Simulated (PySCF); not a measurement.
Gas-phase reaction: 3 Al(CH3)2OH + O2 → Al(OH)3 + 2 AlO + 6 CH3

Computed with PySCF and rigid-rotor harmonic-oscillator thermochemistry at 1 bar. † marks an energy on the PBE0/def2-TZVP geometry and frequencies; other levels use their own. Open shells (unrestricted): O2 (multiplicity 3), AlO (multiplicity 2), CH3 (multiplicity 2); the rest are closed-shell singlets. B3LYP is the form with VWN-RPA correlation. Al(CH3)2OH, Al(OH)3: computed as isolated molecules; such fragments, hydroxides, amides, oligomers or adducts are transient or little studied in the gas.

| level | ΔH°(298 K), kJ |
|---|---|
| B3LYP/def2-TZVP† | … |
| BLYP/def2-TZVP† | … |
| PBE/def2-SVP | 1261 |
| PBE0/def2-SVP† | 1276 |
| PBE0/def2-TZVP | 1187 |

### Question
Complete the blanks.

### Answer

- B3LYP/def2-TZVP†, ΔH°(298 K), kJ: 1087
- BLYP/def2-TZVP†, ΔH°(298 K), kJ: 1031
